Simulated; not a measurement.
Input (CCSD(T)/aug-cc-pV(D+d)Z):
A basis named .json is the Basis Set Exchange file of that set.

Input:
```yaml
crystal:
  periodic: [false, false, false]
  atoms:
    - {symbol: Cl, position_ang: [-0.00000000, -0.00000000, -1.00677069]}
    - {symbol: Cl, position_ang: [0.00000000, 0.00000000, 1.00677069]}
basis:
  gaussian:
    orbitals: aug-cc-pV_D+d_Z.json
total_charge: -1
magnetization: {spin_polarized: true, initial_magnetization: 1}
correlation: {method: ccsd_t, electrons: outside_noble_gas}
```

Output:

```
Functional definition: HF
integrals: 0.05 GiB planned
600 factors; integrals over basis functions are off by at most 9.7e-4 eV
mean field: 0.18 GiB planned
mean field evaluation 1: about -25005.2737 eV, gradient 1.6e1 eV
mean field evaluation 2: about -25005.2983 eV, gradient 1.6e1 eV
mean field evaluation 4: about -25006.8513 eV, gradient 1.6e0 eV
mean field evaluation 8: about -25006.9006 eV, gradient 2.1e-1 eV
mean field evaluation 16: about -25006.9025 eV, gradient 1.2e-6 eV
mean field evaluation 32: about -24998.3347 eV, gradient 7.6e0 eV
mean field evaluation 64: about -25003.1234 eV, gradient 1.1e-1 eV
mean field evaluation 96: about -24993.2019 eV, gradient 2.8e1 eV
mean field evaluation 128: about -24998.2592 eV, gradient 1.7e1 eV
mean field evaluation 160: about -24993.8404 eV, gradient 3.2e-2 eV
mean field evaluation 192: about -24993.8405 eV, gradient 1.2e-2 eV
mean field -25006.90251946 eV, -918.9867173030 hartree, gradient 1.2e-6 eV, S^2 0.764074; 0 other end points of the search recorded, 0 dependent functions left out
10 core orbitals not correlated
reference -25006.90251946 eV, -918.9867173030 hartree; 8, 7 occupied and 46, 47 virtual orbitals, 600 factors
second order -8.60919420 eV of doubles, -0.00000000 eV of singles
coupled cluster: 0.17 GiB planned
cycle   1  -9.04291442 eV  change   -4.3e-1 eV  update   6.8e-2
cycle   2  -9.21805752 eV  change   -1.8e-1 eV  update   2.0e-2
cycle   3  -9.26040878 eV  change   -4.2e-2 eV  update   1.3e-2
cycle   4  -9.25777145 eV  change    2.6e-3 eV  update   5.7e-3
cycle   5  -9.25690931 eV  change    8.6e-4 eV  update   2.8e-3
cycle   6  -9.25740862 eV  change   -5.0e-4 eV  update   9.0e-4
cycle   7  -9.25762138 eV  change   -2.1e-4 eV  update   2.3e-4
cycle   8  -9.25767773 eV  change   -5.6e-5 eV  update   5.7e-5
cycle   9  -9.25767148 eV  change    6.2e-6 eV  update   2.2e-5
cycle  10  -9.25766401 eV  change    7.5e-6 eV  update   7.7e-6
perturbative correction -0.28941326 eV, -0.0106357412 hartree
Total energy: -25016.44959674 eV, -919.3375659215 hartree
```

This state (charge -1, doublet) is run at the relaxed geometry of the species with charge 0 and multiplicity 1.
